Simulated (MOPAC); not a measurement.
# BN2H5 (SMILES NBN): PM6-DH+

Aim: the adiabatic ionisation energy of BN2H5 at PM6-DH+, from 2 runs. 

Program for the calculation: MOPAC 23.2.5.

### Step 1. The system as given

BN2H5: 8 atoms, total charge 0, spin state singlet. As SMILES, `NBN`. All atoms were displaced at random from a relaxed shape. The run starts from this shape.

Bond lengths: N1–B2 1.421 Å, B2–N3 1.415 Å, N1–H4 1.007 Å, N1–H5 1.004 Å, B2–H6 1.197 Å, N3–H7 1.015 Å, N3–H8 0.995 Å. Angles: N1–B2–N3 121.4°, N1–B2–H6 119.8°, N3–B2–H6 118.7°, B2–N1–H4 124.9°, B2–N1–H5 121.1°, B2–N3–H7 119.9°, B2–N3–H8 126.0°, H4–N1–H5 113.9°, H7–N3–H8 114.1°.

### Step 2. A structure relaxation at PM6-DH+

The input, input.mop:

```
PM6-DH+ DISP CHARGE=0 CYCLES=300 MULLIK BONDS GNORM=0.02 SINGLET THREADS=1 AUX(PRECISION=6)
BH5N2 optimise
NBN
N -0.963950 1 0.514640 1 -0.594907 1
B 0.205023 1 0.398214 1 0.203861 1
N 0.845446 1 -0.849119 1 0.397081 1
H -1.433814 1 -0.254815 1 -1.044527 1
H -1.423437 1 1.399084 1 -0.716732 1
H 0.655232 1 1.366201 1 0.745491 1
H 1.688426 1 -0.903338 1 0.959041 1
H 0.548101 1 -1.722659 1 0.024826 1
```

Run with:

```sh
$ mopac input.mop
```

input.out:

```text
MOPAC v23.2.5
PM6-DH+ CALCULATION RESULTS
[...]
 *  GNORM      - EXIT WHEN GRADIENT NORM DROPS BELOW 0.020
[...]
           Empirical Formula: H5 N2 B  =     8 atoms
      MOLECULAR POINT GROUP   :   C2v
[...]
 CYCLE:     1 TIME:   0.000 TIME LEFT:  2.00D  GRAD.:    38.517 HEAT: -37.70621
[...]
 CYCLE:    38 TIME:   0.000 TIME LEFT:  2.00D  GRAD.:     0.020 HEAT: -38.19893
[...]
     SCF FIELD WAS ACHIEVED
[...]
                              SUM =        -38.19893 KCAL/MOL = FINAL HEAT OF FORMATION
          TOTAL ENERGY            =       -484.30443 EV
          ELECTRONIC ENERGY       =      -1353.65255 EV
          CORE-CORE REPULSION     =        869.34813 EV
          COSMO AREA              =         85.01 SQUARE ANGSTROMS
          COSMO VOLUME            =         65.90 CUBIC ANGSTROMS
          GRADIENT NORM           =          0.01958          =       0.00692 PER ATOM
          IONIZATION POTENTIAL    =          9.012485 EV
          HOMO LUMO ENERGIES (EV) =         -9.012  2.233
          NO. OF FILLED LEVELS    =          9
          MOLECULAR WEIGHT        =         43.8629         POINT GROUP:  C2v
[...]
                             CARTESIAN COORDINATES
   1    N       -0.956575999     0.516029648    -0.613675488
   2    B        0.206820997     0.407557395     0.210239802
   3    N        0.835362467    -0.858667969     0.423698747
   4    H       -1.414750747    -0.263545525    -1.022976260
   5    H       -1.444658101     1.378160730    -0.682957211
   6    H        0.657971664     1.383783642     0.724888572
   7    H        1.694424856    -0.916021212     0.918724512
   8    H        0.545732732    -1.698086971    -0.019731753
           Empirical Formula: H5 N2 B  =     8 atoms
      MOLECULAR POINT GROUP   :   C2v
[...]
              NET ATOMIC CHARGES AND DIPOLE CONTRIBUTIONS
  ATOM NO.   TYPE          CHARGE      No. of ELECS.   s-Pop       p-Pop
    1          N          -0.524040        5.5240     1.44870     4.07534
    2          B           0.024905        2.9751     1.01137     1.96372
    3          N          -0.524046        5.5240     1.44862     4.07543
    4          H           0.228891        0.7711     0.77111
    5          H           0.240973        0.7590     0.75903
    6          H           0.083420        0.9166     0.91658
    7          H           0.240973        0.7590     0.75903
    8          H           0.228924        0.7711     0.77108
 DIPOLE           X         Y         Z       TOTAL
 POINT-CHG.    -0.073    -0.156    -0.080     0.190
 HYBRID        -0.348    -0.752    -0.394     0.918
 SUM           -0.421    -0.908    -0.474     1.108
[...]
 * JOB ENDED NORMALLY *
[...]
```

It took 0.06 s on 1 thread of Arm Neoverse V1, shared host.

Step by step:

| step | energy from the first frame kept (eV) | largest force (eV/Å) |
| --- | --- | --- |
| 0 | 0.0000 | 1.0948 |
| 2 | -0.0178 | 0.1963 |
| 4 | -0.0193 | 0.2155 |
| 6 | -0.0201 | 0.1387 |
| 8 | -0.0208 | 0.0303 |
| 10 | -0.0210 | 0.0290 |
| 12 | -0.0211 | 0.0189 |
| 14 | -0.0212 | 0.0110 |
| 16 | -0.0212 | 0.0119 |
| 18 | -0.0212 | 0.0044 |
| 20 | -0.0212 | 0.0044 |
| 22 | -0.0212 | 0.0033 |
| 24 | -0.0213 | 0.0036 |
| 26 | -0.0213 | 0.0102 |
| 28 | -0.0213 | 0.0083 |
| 30 | -0.0213 | 0.0064 |
| 32 | -0.0214 | 0.0050 |
| 34 | -0.0214 | 0.0032 |
| 36 | -0.0214 | 0.0005 |
| 37 | -0.0214 | 0.0005 |

After the run. Bond lengths: N1–B2 1.430 Å, B2–N3 1.430 Å, N1–H4 0.993 Å, N1–H5 0.993 Å, B2–H6 1.192 Å, N3–H7 0.993 Å, N3–H8 0.993 Å. Angles: N1–B2–N3 120.7°, N1–B2–H6 119.6°, N3–B2–H6 119.6°, B2–N1–H4 123.6°, B2–N1–H5 120.4°, B2–N3–H7 120.4°, B2–N3–H8 123.6°, H4–N1–H5 115.2°, H7–N3–H8 115.2°.

### Step 3. The doublet cation: a structure relaxation at PM6-DH+

The input, run.mop:

```
PM6-DH+ DISP DOUBLET CHARGE=1 UHF CYCLES=300 GNORM=0.05 THREADS=1 AUX(PRECISION=6)
PM6-DH+ optimise

N -0.956576 1 0.516030 1 -0.613675 1
B 0.206821 1 0.407557 1 0.210240 1
N 0.835362 1 -0.858668 1 0.423699 1
H -1.414751 1 -0.263546 1 -1.022976 1
H -1.444658 1 1.378161 1 -0.682957 1
H 0.657972 1 1.383784 1 0.724889 1
H 1.694425 1 -0.916021 1 0.918725 1
H 0.545733 1 -1.698087 1 -0.019732 1
```

Run with:

```sh
$ mopac run.mop
```

run.out (excerpt; [...] marks lines left out):

```text
MOPAC v23.2.5
PM6-DH+ CALCULATION RESULTS
[...]
 *  GNORM      - EXIT WHEN GRADIENT NORM DROPS BELOW 0.050
[...]
           Empirical Formula: H5 N2 B  =     8 atoms
      MOLECULAR POINT GROUP   :   C2v
[...]
 CYCLE:     1 TIME:   0.000 TIME LEFT:  2.00D  GRAD.:    38.692 HEAT:  161.1740
[...]
 CYCLE:    29 TIME:   0.008 TIME LEFT:  2.00D  GRAD.:     0.037 HEAT:  159.6133
[...]
     SCF FIELD WAS ACHIEVED
[...]
                              SUM =        159.61333 KCAL/MOL = FINAL HEAT OF FORMATION
          TOTAL ENERGY            =       -475.72632 EV
          ELECTRONIC ENERGY       =      -1338.54718 EV
          CORE-CORE REPULSION     =        862.82086 EV
          COSMO AREA              =         85.78 SQUARE ANGSTROMS
          COSMO VOLUME            =         66.62 CUBIC ANGSTROMS
          GRADIENT NORM           =          0.03740          =       0.01322 PER ATOM
          IONIZATION POTENTIAL    =         16.263215 EV
          ALPHA SOMO LUMO (EV)    =        -17.810 -4.484
          BETA  SOMO LUMO (EV)    =        -16.263 -8.182
          NO. OF ALPHA ELECTRONS  =          9
          NO. OF BETA  ELECTRONS  =          8
          MOLECULAR WEIGHT        =         43.8629         POINT GROUP:  C2v
[...]
                             CARTESIAN COORDINATES
[...]
              NET ATOMIC CHARGES AND DIPOLE CONTRIBUTIONS
  ATOM NO.   TYPE          CHARGE      No. of ELECS.   s-Pop       p-Pop
    1          N          -0.150596        5.1506     1.46047     3.69013
    2          B           0.065179        2.9348     1.02835     1.90647
    3          N          -0.136293        5.1363     1.46247     3.67382
    4          H           0.259866        0.7401     0.74013
    5          H           0.283549        0.7165     0.71645
    6          H           0.135360        0.8646     0.86464
    7          H           0.283127        0.7169     0.71687
    8          H           0.259808        0.7402     0.74019
 DIPOLE           X         Y         Z       TOTAL
 POINT-CHG.    -0.178    -0.562    -0.239     0.636
 HYBRID        -0.421    -0.927    -0.484     1.128
 SUM           -0.599    -1.489    -0.723     1.760
[...]
                    (S**2)  =    0.839560
[...]
 * JOB ENDED NORMALLY *
[...]
```

Wall time 0.06 s (1 thread of Arm Neoverse V1, shared host).

The path in brief:

| step | energy from the first frame kept (eV) | largest force (eV/Å) |
| --- | --- | --- |
| 0 | 0.0000 | 0.7681 |
| 2 | -0.0424 | 1.0642 |
| 4 | -0.0656 | 0.2766 |
| 6 | -0.0673 | 0.0589 |
| 8 | -0.0675 | 0.0445 |
| 10 | -0.0676 | 0.0114 |
| 12 | -0.0677 | 0.0049 |
| 14 | -0.0677 | 0.0027 |
| 16 | -0.0677 | 0.0039 |
| 18 | -0.0677 | 0.0031 |
| 20 | -0.0677 | 0.0020 |
| 22 | -0.0677 | 0.0016 |
| 24 | -0.0677 | 0.0028 |
| 26 | -0.0677 | 0.0033 |
| 28 | -0.0677 | 0.0010 |

After the run. Bond lengths: N1–B2 1.438 Å, B2–N3 1.444 Å, N1–H4 1.009 Å, N1–H5 1.015 Å, B2–H6 1.196 Å, N3–H7 1.015 Å, N3–H8 1.009 Å. Angles: N1–B2–N3 118.6°, N1–B2–H6 120.9°, N3–B2–H6 120.5°, B2–N1–H4 126.5°, B2–N1–H5 119.8°, B2–N3–H7 119.8°, B2–N3–H8 126.5°, H4–N1–H5 113.7°, H7–N3–H8 113.8°.

### Step 4. What came out

Level: PM6-DH+.

```
                                                               quantity           value
                                run 1, PM6-DH+: total energy at the end    -17.79786 Eh
                                          run 1, PM6-DH+: dipole moment          1.11 D
                                            run 1, PM6-DH+: HOMO energy        -9.01 eV
                                            run 1, PM6-DH+: LUMO energy         2.23 eV
                                          run 1, PM6-DH+: HOMO–LUMO gap        11.25 eV
                                      run 1, PM6-DH+: dispersion energy    -0.77 kJ/mol
                                      run 1, PM6-DH+: heat of formation  -38.2 kcal/mol
                                doublet cation: total energy at the end    -17.48262 Eh
                             doublet cation: HOMO energy (over α and β)       -16.26 eV
                             doublet cation: LUMO energy (over α and β)        -8.18 eV
                                      doublet cation: dispersion energy    -0.79 kJ/mol
                                      doublet cation: heat of formation  159.6 kcal/mol
                                                   doublet cation: ⟨S²⟩           0.840
adiabatic ionisation energy (to the doublet cation, no zero-point term)        8.578 eV
```

**Reading.** The adiabatic ionisation energy (to the doublet cation, no zero-point term) is 8.58 eV (828 kJ/mol). The optimisation (run 1, PM6-DH+) took 37 steps and changed the energy by -0.021 eV. The optimisation (doublet cation) took 28 steps and changed the energy by -0.068 eV.
